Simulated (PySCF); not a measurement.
**Worked example for diethyl ether: proton affinity at atom O3**

Structure: `CCOCC` (C4H10O). Numbering: `[CH3:1][CH2:2][O:3][CH2:4][CH3:5]`

Computed at ωB97X-D3(BJ)/def2-TZVP // PBE0-D3(BJ)/def2-SVP with PySCF (density fitting, grid level 2). Thermal corrections: PBE0-D3(BJ)/def2-SVP frequencies, unscaled, ideal gas at 298.15 K and 1 bar, quasi-RRHO entropy.

Step: `CC[OH+]CC` → `CCOCC` + H⁺.

```tsv
species	charge	multiplicity	E / Eh
CC[OH+]CC	1	1	-234.185350
CCOCC	0	1	-233.855985
```

Thermal terms, products less reactant: Δ(H − E) = -28.71 kJ/mol, Δ(G − E) = -58.89 kJ/mol (the bare proton has no electronic energy, H = 5/2 RT). 1 Eh = 2625.50 kJ/mol.

Q: What are ΔE, ΔH and ΔG of this step?

A: ΔE = 0.329365 Eh = 864.75 kJ/mol; ΔH = 836.0 kJ/mol; ΔG = 805.9 kJ/mol, all in the gas phase at 298.15 K and 1 bar. The digits show the arithmetic; the method itself can be off by 10 kJ/mol or more.

Cost: 3 timed runs behind this (inputs of 15 to 16 atoms) took 12 s to 11 min of wall time each, on one thread of Arm Neoverse V1. The hosts were shared with other jobs, which can slow a run.
